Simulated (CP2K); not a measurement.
# PM3 run of C2H3Si (SMILES [C]#C[SiH3])

What is the vertical ionisation energy of C2H3Si at PM3? 

The results are computed with CP2K 2026.2.

2 further runs of the same task are left out: 1 that didn't finish, 1 set aside as unsound or not needed.

## 1. The system as given

C2H3Si has 6 atoms, charge 0, and is taken as a doublet. As SMILES, `[C]#C[SiH3]`. The shape is that of a PBE0-D4/def2-TZVP optimisation.

Bond lengths: C1–C2 1.212 Å, C2–Si3 1.827 Å, Si3–H4 1.482 Å, Si3–H5 1.482 Å, Si3–H6 1.482 Å. Angles: C1–C2–Si3 179.9°, C2–Si3–H4 108.8°, C2–Si3–H5 108.8°, C2–Si3–H6 108.8°, H4–Si3–H5 110.1°, H4–Si3–H6 110.1°, H5–Si3–H6 110.1°.

## 2. The energy at PM3

molecule.xyz reads:

```xyz
6

C      1.099800    -1.943700     1.067500
C      0.563900    -0.994100     0.538900
Si    -0.246300     0.437400    -0.257000
H     -1.451000    -0.035700    -0.979200
H      0.706200     1.059100    -1.207200
H     -0.630600     1.412800     0.790800
```

gas.inp reads:

```
&global
  project gas
  run_type ENERGY
  print_level MEDIUM
&end global

&force_eval
  method QS
  &dft
    multiplicity 2
    lsd T
    &qs
      method PM3
      eps_default 1.0E-10
      &se
        &coulomb
          cutoff [angstrom] 50
          rc_range [angstrom] 0
        &end coulomb
        &exchange
          cutoff [angstrom] 50
          rc_range [angstrom] 0
        &end exchange
      &end se
    &end qs
    &poisson
      periodic NONE
      poisson_solver ANALYTIC
    &end poisson
    &scf
      scf_guess ATOMIC
      eps_scf 1.0E-06
      max_scf 30
      &ot
        minimizer CG
        preconditioner FULL_ALL
      &end ot
      &outer_scf
        eps_scf 1.0E-06
        max_scf 10
      &end outer_scf
    &end scf
    &print
      &moments
        periodic F
        reference COM
        max_moment 1
      &end moments
      &mo_cubes
        nlumo 5
        nhomo -1
        write_cube F
      &end mo_cubes
      &hirshfeld OFF
      &end hirshfeld
    &end print
  &end dft
  &subsys
    &cell
      abc 18.6 19.4 18.3
      periodic NONE
    &end cell
    &topology
      coord_file_name molecule.xyz
      coord_file_format XYZ
      &center_coordinates
      &end center_coordinates
    &end topology
  &end subsys
&end force_eval
```

The run is started by

```
$ OMP_NUM_THREADS=1 cp2k.psmp -i gas.inp -o gas.out
```

Log:

```text
CP2K| version string:                                       CP2K version 2026.2
[...]
 GLOBAL| Method name                                                        CP2K
[...]
 GLOBAL| Run type                                                         ENERGY
[...]
                             - Atoms:                                          6
[...]
                             - Spherical basis functions:                     15
[...]
 Number of electrons:                                                          8
[...]
     1 OT CG       0.15E+00    0.0     0.20471279       -10.2107762408 -1.02E+01
[...]
    25 OT CG       0.11E+01    0.0     0.00000095       -12.8597581885 -2.88E-10
  *** SCF run converged in    25 steps ***
  Core-core repulsion energy [eV]:                            485.76650905826637
  Core Hamiltonian energy [eV]:                              -511.11541318071505
  Two-electron integral energy [eV]:                         -649.16582449397924
  Electronic energy [eV]:                                    -835.69832542770462
  Total energy [eV]:                                         -349.93181636943837
  Atomic reference energy [eV]:                               355.76729739900298
  Heat of formation [kcal/mol]:                               134.56940006632331
[...]
 SE_DIPOLE| Moment [Debye]          0.46122822      -0.81432912       0.45264888
 SE_DIPOLE| Derivative [a.u.]       0.00000000       0.00000000       0.00000000
 *** WARNING in qs_scf_post_se.F:140 :: Printing of MO cube files not ***
 *** implemented for Semi-Empirical method.                           ***
 ENERGY| Total FORCE_EVAL ( QS ) energy [hartree]            -12.859758188487939
[...]
```

It took 1 s on 1 thread of Arm Neoverse V2, shared host.

## 3. The singlet cation at the same level

molecule.xyz is that of step 2.

qs.inp reads:

```
&GLOBAL
  PROJECT_NAME qs
  RUN_TYPE ENERGY
  PRINT_LEVEL MEDIUM
&END

&FORCE_EVAL
  METHOD Quickstep
  &DFT
    CHARGE 1
    &QS
      METHOD PM3
      EPS_DEFAULT 1.0E-10
      &SE
        &COULOMB
          CUTOFF [angstrom] 50
          RC_RANGE [angstrom] 0
        &END
        &EXCHANGE
          CUTOFF [angstrom] 50
          RC_RANGE [angstrom] 0
        &END
      &END
    &END
    # cluster boundary conditions
    &POISSON
      PERIODIC NONE
      POISSON_SOLVER ANALYTIC
    &END
    &SCF
      SCF_GUESS ATOMIC
      EPS_SCF 1.0E-06
      MAX_SCF 30
      &OT
        MINIMIZER CG
        PRECONDITIONER FULL_SINGLE_INVERSE
      &END
      &OUTER_SCF
        EPS_SCF 1.0E-06
        MAX_SCF 10
      &END
    &END
    # extra output
    &PRINT
      &MOMENTS
        PERIODIC F
        REFERENCE COM
        MAX_MOMENT 1
      &END
      &MO_CUBES
        NLUMO 5
        NHOMO -1
        WRITE_CUBE F
      &END
      &HIRSHFELD OFF
      &END
    &END
  &END
  &SUBSYS
    # vacuum box
    &CELL
      ABC 18.6 19.4 18.3
      PERIODIC NONE
    &END
    &TOPOLOGY
      COORD_FILE_NAME molecule.xyz
      COORD_FILE_FORMAT XYZ
      &CENTER_COORDINATES
      &END
    &END
  &END
&END
```

The run is started by

```
$ OMP_NUM_THREADS=1 cp2k.psmp -i qs.inp -o qs.out
```

Log:

```text
CP2K| version string:                                       CP2K version 2026.2
[...]
 GLOBAL| Method name                                                        CP2K
[...]
 GLOBAL| Run type                                                         ENERGY
[...]
                             - Atoms:                                          6
[...]
                             - Spherical basis functions:                     15
[...]
 Number of electrons:                                                         14
[...]
     1 OT CG       0.80E-01    0.0     0.44039685        -9.8873354578 -9.89E+00
[...]
     3 OT CG       0.33E+00    0.0     0.00000085       -12.4149784220 -2.25E-11
  *** SCF run converged in     3 steps ***
  Core-core repulsion energy [eV]:                            485.76650905826637
  Core Hamiltonian energy [eV]:                              -484.55807880747182
  Two-electron integral energy [eV]:                         -678.07434732501747
  Electronic energy [eV]:                                    -823.59525246998055
  Total energy [eV]:                                         -337.82874341171419
  Atomic reference energy [eV]:                               355.76729739900298
  Heat of formation [kcal/mol]:                               413.67291503420466
[...]
 SE_DIPOLE| Moment [Debye]          0.93846263      -1.80461208       0.19731105
 SE_DIPOLE| Derivative [a.u.]       0.00000000       0.00000000       0.00000000
 *** WARNING in qs_scf_post_se.F:140 :: Printing of MO cube files not ***
 *** implemented for Semi-Empirical method.                           ***
 ENERGY| Total FORCE_EVAL ( QS ) energy [hartree]            -12.414978421992966
[...]
```

Wall time 0.66 s (1 thread of Arm Neoverse V2, shared host).

## 4. What came out

At PM3:

```
                                          quantity           value
                      doublet C2H3Si: total energy    -12.85976 Eh
                     doublet C2H3Si: dipole moment          1.04 D
                 doublet C2H3Si: heat of formation  134.6 kcal/mol
                      singlet cation: total energy    -12.41498 Eh
                 singlet cation: heat of formation  413.7 kcal/mol
vertical ionisation energy (to the singlet cation)       12.103 eV
```

**Reading.** Removing an electron at fixed nuclei costs 12.10 eV (1168 kJ/mol). Only the singlet of the ionised species was computed; a triplet could lie lower.
